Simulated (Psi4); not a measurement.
# [HF2]− (SMILES F[H-]F) at HF/aug-cc-pVDZ (sweep point 4)

Aim: the vertical ionisation energy of [HF2]− at HF/aug-cc-pVDZ (sweep point 4), from 2 runs. 

The calculation is run with Psi4 1.11.

### Step 1. The structure to begin with

[HF2]−: 3 atoms, total charge -1, spin state singlet. As SMILES, `F[H-]F`. The shape is that of a PBE0-D4/def2-TZVPD optimisation.

A long bond or contact: F1–H2 1.143 Å.

### Step 2. A single-point energy at HF/aug-cc-pVDZ (sweep point 4)

Input file f2h.inp:

```
memory 1600 mb

molecule {
  -1 1
  F     -1.83908146     0.65082168    -0.92785553
  H      0.00000000     0.00000000     0.00000000
  F      1.83908146    -0.65082168     0.92785553
  units au
  symmetry c1
}

set {
  basis aug-cc-pVDZ
  puream true
  scf_type pk
}

E = energy("hf")
```

The run is started by

```sh
$ psi4 -i f2h.inp -o f2h.out -n 1
```

f2h.out, cut to the lines that bear on the results:

```text
[...]
  Running in c1 symmetry.
[...]
  Nuclear repulsion =   27.080125651462279
[...]
  Multiplicity = 1
[...]
  Nalpha       = 10
  Nbeta        = 10
[...]
    Number of basis functions: 55
[...]
   @RHF iter   1:  -199.42721569845335   -8.68625e-01   9.59559e-03 DIIS/ADIIS
[...]
   @RHF iter   7:  -199.52609115489486   -8.35527e-09   1.41116e-07 DIIS
[...]
    Orbital Energies [Eh]
    ---------------------
    Doubly Occupied:
       1A    -25.970358     2A    -25.970331     3A     -1.263272
       4A     -1.217693     5A     -0.468960     6A     -0.331565
       7A     -0.331565     8A     -0.305316     9A     -0.305316
      10A     -0.285507
[...]
  @RHF Final Energy:  -199.52609115489486
   => Energetics <=
    Nuclear Repulsion Energy =             27.0801256514622786
    One-Electron Energy =                -340.3126512227640887
    Two-Electron Energy =                 113.7064344164069780
    Total Energy =                       -199.5260911548948570
[...]
 Multipole Moments:
 ------------------------------------------------------------------------------------
     Multipole            Electronic (a.u.)      Nuclear  (a.u.)        Total (a.u.)
 ------------------------------------------------------------------------------------
 L = 1.  Multiply by 2.5417464519 to convert [e a0] to [Debye]
 Dipole X            :         -0.0000000            0.0000000           -0.0000000
 Dipole Y            :         -0.0000000            0.0000000           -0.0000000
 Dipole Z            :          0.0000000            0.0000000            0.0000000
 Magnitude           :                                                    0.0000000
[...]
```

Wall time 2.4 s (1 thread of Intel Xeon Platinum 8259CL at 2.50GHz (Skylake/Cascade Lake), shared host); peak memory 0.22 GiB.

### Step 3. Doublet neutral HF2 at the same level

Input file input.in:

```
memory 1600 MB

molecule {
  0 2
  F     -1.83908146     0.65082168    -0.92785553
  H      0.00000000     0.00000000     0.00000000
  F      1.83908146    -0.65082168     0.92785553
  units au
  symmetry c1
}

set {
  reference uhf
  puream    true
  scf_type  pk
  maxiter   150
}

energy('scf/aug-cc-pVDZ')
```

The run is started by

```sh
$ psi4 -i input.in -o input.out -n 1
```

input.out, cut to the lines that bear on the results:

```text
[...]
  Running in c1 symmetry.
[...]
  Nuclear repulsion =   27.080125651462279
[...]
  Multiplicity = 2
[...]
  Nalpha       = 10
  Nbeta        = 9
[...]
    Number of basis functions: 55
[...]
   @UHF iter   1:  -199.28912586754700   -7.30535e-01   4.64850e-03 ADIIS/DIIS
[...]
   @UHF iter   9:  -199.34263868041580   -4.54571e-09   1.66544e-07 DIIS
[...]
   @S^2 Observed:                8.336797992E-01
[...]
    Orbital Energies [Eh]
    ---------------------
    Alpha Occupied:
       1A    -26.417512     2A    -26.417489     3A     -1.703985
       4A     -1.664792     5A     -0.921901     6A     -0.783478
       7A     -0.742841     8A     -0.742841     9A     -0.723001
      10A     -0.723001
    Alpha Virtual:
      11A      0.051286    12A      0.192513    13A      0.200509
      14A      0.200509    15A      0.229204    16A      0.285557
      17A      0.285557    18A      0.307210    19A      0.361427
      20A      0.482075    21A      0.482075    22A      0.506011
      23A      0.894112    24A      0.916042    25A      1.284297
[...]
  @UHF Final Energy:  -199.34263868041580
   => Energetics <=
    Nuclear Repulsion Energy =             27.0801256514622786
    One-Electron Energy =                -332.6661564768293147
    Two-Electron Energy =                 106.2433921449512582
    Total Energy =                       -199.3426386804158028
  UHF NO Occupations:
  HONO-2 :    8  A 1.9994284
  HONO-1 :    9  A 1.9591067
[...]
 Multipole Moments:
 ------------------------------------------------------------------------------------
     Multipole            Electronic (a.u.)      Nuclear  (a.u.)        Total (a.u.)
 ------------------------------------------------------------------------------------
 L = 1.  Multiply by 2.5417464519 to convert [e a0] to [Debye]
 Dipole X            :         -0.0000000            0.0000000           -0.0000000
 Dipole Y            :         -0.0000000            0.0000000           -0.0000000
 Dipole Z            :         -0.0000000            0.0000000           -0.0000000
 Magnitude           :                                                    0.0000000
[...]
```

It took 2.6 s on 1 thread of Intel Xeon Platinum 8259CL at 2.50GHz (Skylake/Cascade Lake), shared host; peak memory 0.22 GiB.

### Step 4. Outcome

Level: HF/aug-cc-pVDZ (sweep point 4).

| quantity | value |
| --- | --- |
| singlet [HF2]−: total energy | -199.52609 Eh |
| singlet [HF2]−: HOMO energy | -7.77 eV |
| singlet [HF2]−: LUMO energy | 5.85 eV |
| singlet [HF2]−: HOMO–LUMO gap (to an unbound level, set by the basis) | 13.62 eV |
| doublet neutral HF2: total energy | -199.34264 Eh |
| doublet neutral HF2: dipole moment | 0.00 D |
| doublet neutral HF2: HOMO energy (highest over α and β) | -17.59 eV |
| doublet neutral HF2: LUMO energy (lowest over α and β) | -2.53 eV |
| doublet neutral HF2: ⟨S²⟩ | 0.834 |
| vertical detachment energy (to the doublet neutral) | 4.992 eV |

**Reading.** Removing an electron at fixed nuclei costs 4.99 eV (482 kJ/mol). −ε(HOMO) before ionisation, 7.77 eV, is 2.78 eV above this ionisation energy.
